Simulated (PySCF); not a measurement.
Isomers of [C4H10P]+ and their computed core-level spectra.

Computed, not measured: PySCF, delta-SCF UKS SCAN, pcX-2 on the ionised atom, pcseg-1 elsewhere, spin-free X2C. Geometries: GFN2-xTB; isolated species, one conformer each.

Line lists (1s up to Mg, 2p3/2 beyond; areas count atoms within a level, one atom standing for each set equivalent by bonding):
1. C 1s: 294.94 (area 1), 295.47 (area 1), 296.53 (area 1), 296.83 (area 1) eV; P 2p3/2: 143.74 eV
2. C 1s: 295.35 (area 1), 295.44 (area 1), 295.77 (area 1), 296.10 (area 1) eV; P 2p3/2: 143.69 eV
3. C 1s: 295.95 (area 2), 296.14 (area 2) eV; P 2p3/2: 143.15 eV

Structures:
A. `C/C=C\[PH2+]C`
B. `CC[C@H]1C[PH2+]1`
C. `C[P+]1(C)CC1`

Problem. Which list belongs to which compound?

Solution. 
- 1 = B: another candidate has the same counts of sites, so positions decide. C 1s: 294.94 methyl carbon, 295.47 chain CH2 carbon, 296.53 sp3 carbon bound to phosphorus, 296.83 sp3 carbon bound to phosphorus; P 2p3/2: 143.74 phosphonium phosphorus.
- 2 = A: another candidate has the same counts of sites, so positions decide. C 1s: 295.35 allylic carbon, 295.44 alkene CH carbon, 295.77 alkene CH carbon, 296.10 sp3 carbon bound to phosphorus; P 2p3/2: 143.69 phosphonium phosphorus.
- 3 = C: no other candidate has these counts of sites. C 1s: 295.95 sp3 carbon bound to phosphorus (×2), 296.14 sp3 carbon bound to phosphorus (×2); P 2p3/2: 143.15 phosphonium phosphorus.

Spin–orbit and ligand-field terms were added within each 2p shell after the spin-free SCF. 1 of these hole states is spin-contaminated (⟨S²⟩ 0.88, against 0.75; counted from 0.85) and less certain.

Run times: 3 timed runs behind this (inputs of 15 atoms) took 95 s to 3.5 min of wall time each, on one thread of Arm Neoverse N1 (where recorded). Some hosts were shared with other jobs.
